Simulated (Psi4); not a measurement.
**MP2/def2-SVPD run of C3H2O (2-cyclopropen-1-one)**

What is the vertical singlet–triplet gap of C3H2O (2-cyclopropen-1-one) at MP2/def2-SVPD? 

Program for the calculation: Psi4 1.11.

### Step 1. The system as given

The species is C3H2O (6 atoms), meant as a singlet with charge 0. As SMILES, `O=c1cc1`. Geometry: relaxed at PBE0-D4/def2-TZVP.

Bond lengths: O1–C2 1.196 Å, C2–C3 1.424 Å, C2–C4 1.424 Å, C3–C4 1.339 Å, C3–H5 1.083 Å, C4–H6 1.083 Å. Angles: O1–C2–C3 152.0°, O1–C2–C4 152.0°, C3–C2–C4 56.1°, C2–C3–C4 62.0°, C2–C4–C3 62.0°, C2–C3–H5 154.0°, C4–C3–H5 144.1°, C2–C4–H6 154.0°, C3–C4–H6 144.1°.

### Step 2. A single-point energy at MP2/def2-SVPD

Input file c3h2o.py:

```python
import psi4

psi4.set_memory(2200000000)
psi4.set_num_threads(1)
psi4.core.set_output_file('psi4.out', False)

m = psi4.geometry("""
0 1
O     -0.03667958    -3.51632678     1.60968761
C     -0.01523119    -1.46062601     0.66862290
C      1.11323766     0.43348428    -0.87356370
C     -1.09868677     0.96357135     0.23404258
H      2.57327786     1.17769622    -2.09857866
H     -2.53589908     2.40220095     0.45982706
units bohr
symmetry c1
no_reorient
no_com
""")

psi4.set_options({
    'basis': 'def2-SVPD',
    'reference': 'rhf',
    'puream': True,
    'e_convergence': 1e-09,
    'd_convergence': 1e-08,
    'scf_type': 'pk',
    'num_frozen_docc': 4,
    'mp2_type': 'conv',
})

e, wfn = psi4.energy('mp2', return_wfn=True)
print(f'total energy {e:.8f} hartree = {e * 27.211386:.5f} eV')
for k, v in sorted(psi4.core.scalar_variables().items()):
    print(f'{k:45s} {v:18.10f}')
```

Run with:

```console
$ python c3h2o.py
```

psi4.out (excerpt; [...] marks lines left out):

```text
[...]
  Running in c1 symmetry.
[...]
  Nuclear repulsion =   96.039462989063168
[...]
  Multiplicity = 1
[...]
  Nalpha       = 14
  Nbeta        = 14
[...]
    Number of basis functions: 99
[...]
   @RHF iter   1:  -189.31113386448851   -4.88762e-01   4.48436e-03 ADIIS/DIIS
[...]
   @RHF iter  12:  -189.39851030270259   -1.27898e-12   1.91621e-09 DIIS
[...]
    Orbital Energies [Eh]
    ---------------------
    Doubly Occupied:
       1A    -20.533422     2A    -11.366154     3A    -11.306104
       4A    -11.304445     5A     -1.370432     6A     -1.217098
       7A     -0.816566     8A     -0.790584     9A     -0.673048
      10A     -0.613636    11A     -0.587992    12A     -0.562677
      13A     -0.424117    14A     -0.396768
[...]
  @RHF Final Energy:  -189.39851030270259
   => Energetics <=
    Nuclear Repulsion Energy =             96.0394629890631677
    One-Electron Energy =                -446.9498635368988744
    Two-Electron Energy =                 161.5118902451331167
    Total Energy =                       -189.3985103027025900
[...]
 Multipole Moments:
 ------------------------------------------------------------------------------------
     Multipole            Electronic (a.u.)      Nuclear  (a.u.)        Total (a.u.)
 ------------------------------------------------------------------------------------
 L = 1.  Multiply by 2.5417464519 to convert [e a0] to [Debye]
 Dipole X            :          0.2787578           -0.2601397            0.0186182
 Dipole Y            :         26.7158222          -24.9321393            1.7836829
 Dipole Z            :        -12.2298859           11.4133600           -0.8165259
 Magnitude           :                                                    1.9617813
[...]
	SCS-MP2 Total Energy (a.u.)        :  -189.95486495032020
	SOS-MP2 Total Energy (a.u.)        :  -189.90413409841989
	SCSN-MP2 Total Energy (a.u.)       :  -189.66636920073623
[...]
	SOS-PI-MP2 Total Energy (a.u.)     :  -189.98840473103945
[...]
	MP2 Total Energy (a.u.)            :  -189.97205602150129
[...]
```

On the terminal:

```text
total energy -189.97205602 hartree = -5169.40295 eV
CURRENT CORRELATION ENERGY                         -0.5735457188
CURRENT ENERGY                                   -189.9720560215
CURRENT REFERENCE ENERGY                         -189.3985103027
DD SOLVATION ENERGY                                 0.0000000000
HF KINETIC ENERGY                                 188.4283688900
HF POTENTIAL ENERGY                              -377.8268791927
HF TOTAL ENERGY                                  -189.3985103027
HF VIRIAL RATIO                                     2.0051485953
MP2 CORRELATION ENERGY                             -0.5735457188
MP2 DOUBLES ENERGY                                 -0.5735457188
MP2 OPPOSITE-SPIN CORRELATION ENERGY               -0.4213531631
MP2 SAME-SPIN CORRELATION ENERGY                   -0.1521925557
MP2 SINGLES ENERGY                                  0.0000000000
MP2 TOTAL ENERGY                                 -189.9720560215
NUCLEAR REPULSION ENERGY                           96.0394629891
ONE-ELECTRON ENERGY                              -446.9498635369
PCM POLARIZATION ENERGY                             0.0000000000
PE ENERGY                                           0.0000000000
SCF ITERATION ENERGY                             -189.3985103027
SCF ITERATIONS                                     12.0000000000
SCF TOTAL ENERGY                                 -189.3985103027
SCS(N)-MP2 CORRELATION ENERGY                      -0.2678588980
SCS(N)-MP2 TOTAL ENERGY                          -189.6663692007
SCS-MP2 CORRELATION ENERGY                         -0.5563546476
SCS-MP2 TOTAL ENERGY                             -189.9548649503
SCS-MP2-VDW CORRELATION ENERGY                     -0.6154283266
SCS-MP2-VDW TOTAL ENERGY                         -190.0139386293
SOS-MP2 CORRELATION ENERGY                         -0.5056237957
SOS-MP2 TOTAL ENERGY                             -189.9041340984
SOS-PI-MP2 CORRELATION ENERGY                      -0.5898944283
SOS-PI-MP2 TOTAL ENERGY                          -189.9884047310
TWO-ELECTRON ENERGY                               161.5118902451
```

Run time: 4.2 s. Hardware: 1 thread of Intel Xeon 6975P-C (Granite Rapids), shared host; peak memory 0.58 GiB.

### Step 3. The triplet at the same level

Input file c3h2o.dat:

```
memory 2200 mb

molecule geom {
  0 3
  O
  C 1 1.196452
  C 2 1.423815 1 151.95792
  C 3 1.338765 2 61.95721 1 -179.99888
  H 3 1.082711 4 144.0785 2 179.99963
  H 4 1.082709 3 144.07581 5 -0.00233
  symmetry c1
  no_reorient
  no_com
}

set {
  basis           def2-SVPD
  reference       uhf
  puream          true
  e_convergence   1e-09
  d_convergence   1e-08
  scf_type        pk
  num_frozen_docc 4
  mp2_type        conv
  maxiter         100
}

e = energy('mp2')
```

Run with:

```console
$ psi4 c3h2o.dat c3h2o.out -n 1
```

c3h2o.out (excerpt; [...] marks lines left out):

```text
[...]
  Running in c1 symmetry.
[...]
  Nuclear repulsion =   96.039461330785656
[...]
  Multiplicity = 3
[...]
  Nalpha       = 15
  Nbeta        = 13
[...]
    Number of basis functions: 99
[...]
   @UHF iter   1:  -189.17013796181789   -3.47766e-01   3.84881e-03 DIIS/ADIIS
[...]
   @UHF iter  17:  -189.26936993747654   -4.60432e-12   6.96036e-09 DIIS
[...]
   @S^2 Observed:                2.110530344E+00
[...]
  @UHF Final Energy:  -189.26936993747654
   => Energetics <=
    Nuclear Repulsion Energy =             96.0394613307856559
    One-Electron Energy =                -446.1851032503733450
    Two-Electron Energy =                 160.8762719821111205
    Total Energy =                       -189.2693699374765401
  UHF NO Occupations:
  HONO-2 :   13  A 1.9668544
  HONO-1 :   14  A 1.0000000
[...]
 Multipole Moments:
 ------------------------------------------------------------------------------------
     Multipole            Electronic (a.u.)      Nuclear  (a.u.)        Total (a.u.)
 ------------------------------------------------------------------------------------
 L = 1.  Multiply by 2.5417464519 to convert [e a0] to [Debye]
 Dipole X            :          0.0000279           -0.0000376           -0.0000097
 Dipole Y            :         -0.0000148            0.0000040           -0.0000108
 Dipole Z            :         -2.7287377            3.0250634            0.2963257
 Magnitude           :                                                    0.2963257
[...]
	SCS-MP2 Total Energy (a.u.)        :  -189.78173637059658
	SOS-MP2 Total Energy (a.u.)        :  -189.73360278889405
	SCSN-MP2 Total Energy (a.u.)       :  -189.52351524886589
[...]
	SOS-PI-MP2 Total Energy (a.u.)     :  -189.81097493079699
[...]
	MP2 Total Energy (a.u.)            :  -189.80063139209872
[...]
```

It took 5.7 s on 1 thread of Intel Xeon 6975P-C (Granite Rapids), shared host; peak memory 0.58 GiB.

### Step 4. What came out

At MP2/def2-SVPD, 4 core orbitals frozen:

| quantity | value |
| --- | --- |
| singlet: total energy | -189.97206 Eh |
| singlet: HOMO energy (Hartree–Fock orbitals) | -10.80 eV |
| singlet: LUMO energy (Hartree–Fock orbitals) | 2.35 eV |
| singlet: HOMO–LUMO gap (Hartree–Fock orbitals) | 13.15 eV |
| singlet: correlation energy (4 core orbitals frozen) | -573.5 mEh |
| triplet: total energy | -189.80063 Eh |
| triplet: HOMO energy (Hartree–Fock orbitals) (highest over α and β) | -6.31 eV |
| triplet: LUMO energy (Hartree–Fock orbitals) (lowest over α and β) | 0.32 eV |
| triplet: correlation energy (4 core orbitals frozen) | -531.3 mEh |
| triplet: ⟨S²⟩ of the reference determinant | 2.111 |
| vertical energy of the triplet above the singlet | 4.665 eV |

In words: At this shape the triplet lies 4.66 eV (108 kcal/mol) above the singlet. ⟨S²⟩ (triplet) is 2.11 where a pure triplet has 2.00: the reference is spin-contaminated.
